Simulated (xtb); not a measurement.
Job for xtb: GFN2-xTB on PH3 (SMILES P), a point of a bond scan (R = 2.128 Å).

```
$ xtb mol.xyz --gfn 2 --sp --chrg 0 --uhf 0
4

P     -0.00103210     0.00010287     0.12823017
H     -0.72085357     1.63176708    -1.03301958
H      1.19074613    -0.12373938    -0.63150938
H     -0.69435148    -0.96568273    -0.64600679
```

Problem. Predict the final total energy.

Solution. -3.9639 hartree.
